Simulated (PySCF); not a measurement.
Species: C4H8O.
Numbering: `[CH3:1][CH:2]([CH3:3])[CH:4]=[O:5]` (hydrogens: H6, H7, H8 on C1; H9 on C2; H10, H11, H12 on C3; H13 on C4)

All values: wB97X-D/pcSseg-2 (PySCF, non-relativistic), on one gas-phase PBE0-D3(BJ)/def2-TZVP geometry that isn't relaxed in the solvent. The solvent is an IEF-PCM continuum (cavity from Bondi-type radii × 1.2). Specific hydrogen bonds and non-electrostatic terms are outside this model.

Gas phase at wB97X-D/pcSseg-2: HOMO -9.23 eV, LUMO 1.22 eV, dipole 3.01 D.

**Question.** What does the continuum do to the energy, the frontier levels and the dipole at wB97X-D/pcSseg-2 in chloroform?

**Answer.** 
| solvent | ε | E(solvent) − E(gas) (kcal/mol) | polarisation term (kcal/mol) | distortion of the solute (kcal/mol) | HOMO (eV) | LUMO (eV) | dipole (D) |
| --- | --- | --- | --- | --- | --- | --- | --- |
| chloroform | 4.711 | -3.59 | -4.12 | 0.53 | -9.29 | 1.23 | 3.62 |

Polarisation term: ½ Σ q·V over the induced surface charges. Distortion: the rise of the solute's own energy as its density leaves the gas-phase optimum.

**Question.** Which radius a makes the point-dipole formula ΔE = −[(ε − 1)/(2ε + 1)]·μ²/a³ give the value in chloroform, with the gas-phase dipole?

**Answer.** μ = 1.184 au and |ΔE| = 0.00571 Eh give a = 2.35 Å; the farthest nucleus lies 2.58 Å from the centroid of the nuclei, so such a sphere wouldn't even hold the nuclei. The formula assumes a rigid point dipole at the centre of a sphere.

On one thread, Arm Neoverse V2 (aarch64), shared host with 96 logical CPUs at a one-minute load of 38, this took 34 s wall and 1.3 GiB of memory at its peak. This is the whole shielding run at wB97X-D/pcSseg-2 in chloroform, SCF included.

Shape of the structure used: `[CH3:1][CH:2]([CH3:3])[CH:4]=[O:5]`: C1–C2–C4–O5 119°.

Note: wB97X-D ran without an empirical dispersion term, which enters the total energy and its gradient alone.
